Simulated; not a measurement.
Spin states of [BeH]+ ([BeH+]). Each multiplicity (1, 3) was relaxed separately from this start (or a copy with other small noise):

```xyz
2

Be     0.4817     0.1073    -0.4800
H     -0.4817    -0.1073     0.4800
```

Charge 1. Energies are electronic, without zero-point terms. Only these multiplicities were tried. The multiplicity alone is fixed; the spatial state is the one that the search reached.

Results with CAM-B3LYP/def2-TZVP (unrestricted):

| state | ΔE (kcal/mol) | <S²> | point group | bonding | Hessian |
|---|---|---|---|---|---|
| singlet | 0.0 | 0.00 | C∞v | same bonds | minimum |
| triplet | 70.1 | 2.00 | C∞v | complex of Be + H (closest contact Be···H 2.6 Å, total charge +1) | minimum |

- singlet: Bonds (Å): Be1–H2 1.321.
- triplet: Shortest distance (Å): Be1···H2 2.62.

triplet: Which piece holds the charge and spin is not read from the run.
